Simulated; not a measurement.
Wurtzite ZnSe (metastable phase), treated with PBEsol (plane waves, PAW).

Settings: plane-wave cutoff 520 eV, 12×12×6 k mesh (along the axes of the cell as run), Fermi–Dirac smearing 0.01 eV, scalar-relativistic PAW data made under PBE.

Shape and atoms are relaxed at each volume.

The direct gap at Γ against volume; x = 100 ln(V/22.362 Å³). One gap is withheld.

| V (Å³/atom) | x | gap (eV) |
|---|---|---|
| 21.467 | -4.08 | ? |
| 21.915 | -2.02 | 1.365 |
| 22.362 | 0.00 | 1.284 |
| 22.809 | 1.98 | 1.205 |
| 23.256 | 3.92 | 1.130 |

### Question
Fit a straight line to the rows shown, give the volume deformation potential and predict the withheld gap.

### Answer
Means of the 4 rows: x̄ = 0.970, ȳ = 1.2460 eV. Σ(x − x̄)(y − ȳ) = -0.7763 and Σ(x − x̄)² = 19.604, so the slope is -0.0396 eV per unit of x, and dE_g/d ln V = -4.0 eV. At x = -4.08: 1.2460 + (-0.0396) × (-4.08 − (0.970)) = 1.446 eV. The run gives 1.448 eV, 0.002 eV above the line.

Spin–orbit coupling is not included.

Note: the bulk modulus comes from volumes at which shape and atoms were relaxed.
